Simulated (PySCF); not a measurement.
# One shape, several levels: NOF (nitrosyl fluoride)

We compute a comparison of 6 runs (HF/3-21G, HF/def2-SVP, HF/6-31+G*, B3LYP/6-31G*, TPSSh/6-311+G**) of NOF (nitrosyl fluoride). 

The results are computed with PySCF 2.14.0.

**1. Starting point**

NOF: 3 atoms, total charge 0, spin state singlet. As SMILES, `O=NF`. Geometry: relaxed at PBE0-D4/def2-TZVP.

Bond lengths: O1–N2 1.127 Å, N2–F3 1.483 Å. Angles: O1–N2–F3 110.4°.

**2. Energy and forces at HF/3-21G (run 1)**

Input file calc.py:

```python
# nitrosyl fluoride
from pyscf import gto

mol = gto.Mole()
mol.atom = 'O 0.868350 0.242970 0.504740; N 0.148930 -0.482540 0.029910; F -1.017290 0.239580 -0.534650'
mol.charge = 0
mol.max_memory = 1860
mol.basis = '3-21g'
mol.verbose = 4
mol.build()

myscf = mol.RHF()
myscf.conv_tol = 1e-10
myscf.kernel()
if not myscf.converged:
    myscf = myscf.newton().run(myscf.mo_coeff, myscf.mo_occ)

energy = myscf.e_tot
print('E = %.10f Eh' % energy)
grad = myscf.nuc_grad_method().kernel()
myscf.analyze()
```

Started as:

```bash
$ OMP_NUM_THREADS=1 python calc.py
```

The log of the run:

```text
PySCF version 2.14.0

[INPUT] num. atoms = 3
[INPUT] num. electrons = 24
[INPUT] charge = 0
[INPUT] spin (= nelec alpha-beta = 2S) = 0
[INPUT] symmetry False subgroup None
[INPUT] Mole.unit = angstrom
[INPUT] Symbol           X                Y                Z      unit          X                Y                Z       unit  Magmom
[INPUT]  1 O      0.868350000000   0.242970000000   0.504740000000 AA    1.640943680266   0.459146756486   0.953820364113 Bohr   0.0
[INPUT]  2 N      0.148930000000  -0.482540000000   0.029910000000 AA    0.281436911731  -0.911868444148   0.056521708386 Bohr   0.0
[INPUT]  3 F     -1.017290000000   0.239580000000  -0.534650000000 AA   -1.922399489259   0.452740584923  -1.010342072499 Bohr   0.0

[... 64 lines left out ...]
One-electron Energy =                 -445.899182644836515
[... 6 lines left out ...]
MO #2   energy= -20.6422779801797  occ= 2
[... 4 lines left out ...]
MO #7   energy= -0.798404043957976 occ= 2
[... 4 lines left out ...]
MO #12  energy= -0.492815449483918 occ= 2
[... 4 lines left out ...]
MO #17  energy= 1.251960049582     occ= 0
[... 4 lines left out ...]
MO #22  energy= 1.99426157379182   occ= 0
[... 4 lines left out ...]
MO #27  energy= 3.79677557307717   occ= 0
[... 33 lines left out ...]
Dipole moment(X, Y, Z, Debye):  0.95509, -0.65313,  0.45568
```

Wall time 0.66 s (1 thread of Arm Neoverse V2, shared host); peak memory 0.12 GiB.

**3. Energy and gradient at HF/def2-SVP (run 2)**

Input file run.py:

```python
# nitrosyl fluoride
from pyscf import gto, scf

mol = gto.M(
    atom='''
O      1.640944     0.459147     0.953820
N      0.281437    -0.911868     0.056522
F     -1.922399     0.452741    -1.010342
''',
    unit='bohr',
    max_memory=1860,
    basis='def2-svp',
    verbose=4,
    charge=0,
    spin=0,
)

calc0 = scf.RHF(mol)
calc0.conv_tol = 1e-10
calc0.kernel()
if not calc0.converged:
    calc0 = calc0.newton().run(calc0.mo_coeff, calc0.mo_occ)

energy = calc0.e_tot
print('E(%s) = %.9f' % ('HF', energy))
grad = calc0.nuc_grad_method().kernel()
dip = calc0.dip_moment()
pop, q = calc0.mulliken_pop()
```

Started as:

```bash
$ OMP_NUM_THREADS=1 python run.py
```

The log of the run:

```text
PySCF version 2.14.0

[INPUT] num. atoms = 3
[INPUT] num. electrons = 24
[INPUT] charge = 0
[INPUT] spin (= nelec alpha-beta = 2S) = 0
[INPUT] symmetry False subgroup None
[INPUT] Mole.unit = bohr
[INPUT] Symbol           X                Y                Z      unit          X                Y                Z       unit  Magmom
[INPUT]  1 O      0.868350169196   0.242970128862   0.504739807320 AA    1.640944000000   0.459147000000   0.953820000000 Bohr   0.0
[INPUT]  2 N      0.148930046710  -0.482539764967   0.029910154316 AA    0.281437000000  -0.911868000000   0.056522000000 Bohr   0.0
[INPUT]  3 F     -1.017289741095   0.239580219649  -0.534649961635 AA   -1.922399000000   0.452741000000  -1.010342000000 Bohr   0.0

[... 50 lines left out ...]
converged SCF energy = -228.426439206771
[... 10 lines left out ...]
Dipole moment(X, Y, Z, Debye):  1.26835, -0.68544,  0.62480
[... 46 lines left out ...]
charge of    2F =     -0.37980
```

Run time: 0.81 s. Hardware: 1 thread of Arm Neoverse V2, shared host; peak memory 0.12 GiB.

Run 3 isn't shown in full; the table further down has it.

**4. Energy and forces at B3LYP/6-31G(d) (spherical functions) (run 4)**

Input file run.py:

```python
from pyscf import gto, dft

system = gto.Mole()
system.atom = '''
O    0.868350   0.242970   0.504740
N    0.148930  -0.482540   0.029910
F   -1.017290   0.239580  -0.534650
'''
system.max_memory = 1860
system.verbose = 4
system.basis = '6-31g*'
system.build()

calc0 = dft.RKS(system)
calc0.xc = 'b3lyp'
calc0.conv_tol = 1e-10
calc0.grids.level = 5
calc0.kernel()
if not calc0.converged:
    calc0 = calc0.newton().run(calc0.mo_coeff, calc0.mo_occ)

etot = calc0.e_tot
print('E = %.10f Eh' % etot)
grad = calc0.nuc_grad_method().kernel()
dip = calc0.dip_moment()
pop, q = calc0.mulliken_pop()
```

Started as:

```bash
$ OMP_NUM_THREADS=1 python run.py
```

The log of the run:

```text
PySCF version 2.14.0

[INPUT] num. atoms = 3
[INPUT] num. electrons = 24
[INPUT] charge = 0
[INPUT] spin (= nelec alpha-beta = 2S) = 0
[INPUT] symmetry False subgroup None
[INPUT] Mole.unit = angstrom
[INPUT] Symbol           X                Y                Z      unit          X                Y                Z       unit  Magmom
[INPUT]  1 O      0.868350000000   0.242970000000   0.504740000000 AA    1.640943680266   0.459146756486   0.953820364113 Bohr   0.0
[INPUT]  2 N      0.148930000000  -0.482540000000   0.029910000000 AA    0.281436911731  -0.911868444148   0.056521708386 Bohr   0.0
[INPUT]  3 F     -1.017290000000   0.239580000000  -0.534650000000 AA   -1.922399489259   0.452740584923  -1.010342072499 Bohr   0.0

[... 62 lines left out ...]
converged SCF energy = -229.697237587075
[... 11 lines left out ...]
Dipole moment(X, Y, Z, Debye):  0.94850, -0.31299,  0.48881
[... 46 lines left out ...]
charge of    2F =     -0.30078
```

Run time: 4.8 s. Hardware: 1 thread of Arm Neoverse V2, shared host; peak memory 0.45 GiB.

Run 5 isn't shown in full; the table further down has it.

**5. Energy and gradient at TPSSh/6-311+G(d,p) (run 6)**

Input file job.py:

```python
import pyscf.grad
from pyscf import gto, dft

mol = gto.Mole()
mol.atom = [
    ('O', (0.868350, 0.242970, 0.504740)),
    ('N', (0.148930, -0.482540, 0.029910)),
    ('F', (-1.017290, 0.239580, -0.534650)),
]
mol.max_memory = 1860
mol.verbose = 3
mol.basis = '6-311+g**'
mol.charge = 0
mol.build()

calc0 = dft.RKS(mol)
calc0.xc = 'tpssh'
calc0.grids.level = 5
calc0.conv_tol = 1e-10
calc0.kernel()
if not calc0.converged:
    calc0 = calc0.newton().run(calc0.mo_coeff, calc0.mo_occ)

e_tot = calc0.e_tot
print('E = %.10f Eh' % e_tot)
grad = calc0.Gradients().kernel()
calc0.analyze()
```

Started as:

```bash
$ OMP_NUM_THREADS=1 python job.py
```

The log of the run:

```text
converged SCF energy = -229.785946438253
[... 9 lines left out ...]
MO #2   energy= -19.2132490424675  occ= 2
[... 7 lines left out ...]
MO #10  energy= -0.395959796403854 occ= 2
[... 7 lines left out ...]
MO #18  energy= 0.0933862709091006 occ= 0
[... 7 lines left out ...]
MO #26  energy= 0.372938633911144  occ= 0
[... 7 lines left out ...]
MO #34  energy= 1.00282390555363   occ= 0
[... 7 lines left out ...]
MO #42  energy= 1.82024931622649   occ= 0
[... 7 lines left out ...]
MO #50  energy= 3.60665300386168   occ= 0
[... 7 lines left out ...]
MO #58  energy= 4.89066877249315   occ= 0
[... 7 lines left out ...]
MO #66  energy= 66.9857539979215   occ= 0
[... 4 lines left out ...]
Dipole moment(X, Y, Z, Debye):  1.28763, -0.42888,  0.66316
```

Run time: 14 s. Hardware: 1 thread of Arm Neoverse V2, shared host; peak memory 0.66 GiB.

**6. Overview of the runs**

```
run                               level  integration grid  Cartesian functions  energy (Eh)  dipole moment (D)  HOMO energy (eV)  LUMO energy (eV)  wall time
  1                            HF/3-21G                 –                   no  -227.333093               1.24            -13.41              1.83     0.66 s
  2                         HF/def2-SVP                 –                   no  -228.426439               1.57            -13.95              1.65     0.81 s
  3    HF/6-31+G* (spherical functions)                 –                   no  -228.625455               1.71            -14.10              1.35      1.3 s
  4  B3LYP/6-31G* (spherical functions)                 5                   no  -229.697238               1.11             -9.02             -3.14      4.8 s
  5  B3LYP/6-31G* (Cartesian functions)                 5                  yes  -229.701428               1.11             -9.05             -3.17      5.1 s
  6                     TPSSh/6-311+G**                 5                   no  -229.785946               1.51             -9.05             -4.11       14 s
```

**7. Results**

| quantity | value |
| --- | --- |
| run 6: total energy | -229.78595 Eh |
| run 6: dipole moment | 1.51 D |
| run 6: HOMO energy | -9.05 eV |
| run 6: LUMO energy | -4.11 eV |
| run 6: HOMO–LUMO gap | 4.95 eV |
| run 6: largest force on an atom | 1.399 eV/Å |

**Reading.** The dipole moment (its size) runs from 1.11 D (B3LYP/6-31G*) to 1.71 D (HF/6-31+G*). The two ends differ in method and basis. The HOMO–LUMO gap runs from 4.95 eV (TPSSh/6-311+G**) to 15.60 eV (HF/def2-SVP). Totals of different functionals can't be ranked against each other. All runs together took 27 s, the longest 14 s.
